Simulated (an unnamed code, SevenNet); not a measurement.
Lattice constant a of HgS (P3₂21, No. 154) at several levels of theory

No measured value is used here.

```
level (code)      value (Å)
----------------  ---------
SevenNet-l3i5         4.415
LDA (unnamed code)          4.036
PBE (unnamed code)          4.464
PBE+SOC (unnamed code)      4.487
PBEsol (unnamed code)       4.139
PBE-D4 (unnamed code)       4.165
HSE06 (unnamed code)        4.406
```

Density-functional levels without +SOC have no spin–orbit coupling. PBE, PBE+SOC, HSE06 and SevenNet-l3i5: the cell's volume is over a tenth larger than the published one. Cinnabar is built of helical chains held together partly by dispersion, which these levels lack; adding D4 to PBE shortens a strongly. Cutoffs and k meshes differ between the levels. The unnamed code's density-functional and Hartree–Fock values are scalar-relativistic unless marked +SOC, with PAW data made under PBE.

Machine-learned potentials (SevenNet-l3i5) are trained on DFT data: a solid inside that data is no test of them.

The unnamed code is an electronic-structure program.
